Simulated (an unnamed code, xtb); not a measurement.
One start relaxed at several levels (xtb for GFN2-xTB, else the unnamed code in def2-TZVP; correlated levels with the program's default frozen cores; the unnamed code runs restricted): BeCl2 (intended: SMILES [Cl][Be][Cl]), every atom displaced at random, sigma 0.10 A.

```xyz
3

Be     0.1006    -0.0890     0.0082
Cl    -0.8372     0.1903    -1.5635
Cl     0.7367    -0.1013     1.5554
```
Charge 0, spin multiplicity 1.

CCSD(T) started from a stationary point reached with frozen-core MP2/def2-TZVP. Bonds are judged by distance (1.2 times the sum of covalent radii, 1.32 for bridging hydrogen, 1.5 where pieces are held stiffly; atoms across a flat four-ring of two O, N, S or halogen bridges, and doubly bridged s-block atoms, are not joined).

| level | first stationary point | lowering from it (kcal/mol) | final structure | point group | Be–Cl bonds (Å) | lowest mode (cm⁻¹) | rough cost (core-s, shared machine) |
|---|---|---|---|---|---|---|---|
| GFN2-xTB | minimum | 0.0 | same bonds | D∞h | 1.763 | 213 | - |
| MP2 | minimum | 0.0 | same bonds | D∞h | 1.812 | 236 | 30 |
| CCSD(T) | minimum | 0.0 | same bonds | D∞h | 1.814 | 237 | 300 (from a pre-relaxed start) |

MP2, CCSD(T): Frozen core orbitals: 10, fewer than the noble-gas cores hold.
